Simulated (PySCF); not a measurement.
Spectrum to structure. The calculation used PySCF, TDDFT CAM-B3LYP/def2-SVPD, vertical, gas phase, core orbitals frozen in the response. Geometries: PBE0-D3(BJ)/def2-SVP, one conformer each.

```tsv
state	E (eV)	f	main configurations (H = HOMO, L = LUMO)
S1	6.12	0.0032	H→L (94%)
S2	6.56	0.212	H→L+1 (92%)
S3	6.94	0.0026	H-1→L+1 (95%)
S4	7.16	0.0000	H→L+2 (87%), H→L+5 (10%)
S5	7.30	0.019	H→L+3 (96%)
S6	7.66	0.013	H-2→L+1 (69%), H-1→L (19%)
```

Problem. Which candidate is it? All have the formula C5H8.
A. `C#CCCC`
B. `CC1=C(C)C1`
C. `C1C[C@H]2C[C@@H]12`
D. `C=CC(=C)C`
E. `C=C/C=C/C`

Solution. B. Its S1 lies at 6.12 eV; the nearest of the others has S1 at 5.84 eV. S1 is HOMO→LUMO (94%). Löwdin shares by element: HOMO carbon 70% or more, hydrogen 6% or more (atoms not listed hold the other 23%); LUMO carbon 55% or more (atoms not listed hold the other 45%). At the same level the other candidates give, for their lowest levels:
- `C=C/C=C/C`: 5.79 eV (f 0.832); 6.54 eV (f 0.002); 6.66 eV (f 0.001); 6.94 eV (f 0.015); 7.21 eV (f 0.001); T1 3.14 eV; HOMO -7.69, LUMO 0.43 eV
- `C=CC(=C)C`: 5.84 eV (f 0.629); 6.59 eV (f 0.001); 7.25 eV (f 0.024); 7.29 eV (f 0.018); 7.35 eV (f 0.001); T1 3.21 eV; HOMO -7.96, LUMO 0.26 eV
- `C1C[C@H]2C[C@@H]12`: 7.31 eV (f 0.003); 7.71 eV (f 0.005); 7.98 eV (f 0.072); 7.99 eV (f 0.000); 8.06 eV (f 0.014); T1 7.18 eV; HOMO -8.75, LUMO 1.61 eV
- `C#CCCC`: 6.52 eV (f 0.000); 6.79 eV (f 0.002); 6.80 eV (f 0.000); 7.48 eV (f 0.032); 7.52 eV (f 0.043); T1 5.36 eV; HOMO -9.02, LUMO 1.33 eV
Triplets come from the Tamm–Dancoff approximation.

Time and hardware: 5 timed runs behind this (TDDFT CAM-B3LYP/def2-SVPD; inputs of 13 atoms) took 28 to 68 s of wall time each (median 48 s), on one thread of Intel Xeon Platinum 8488C (where recorded). Some hosts were shared with other jobs.
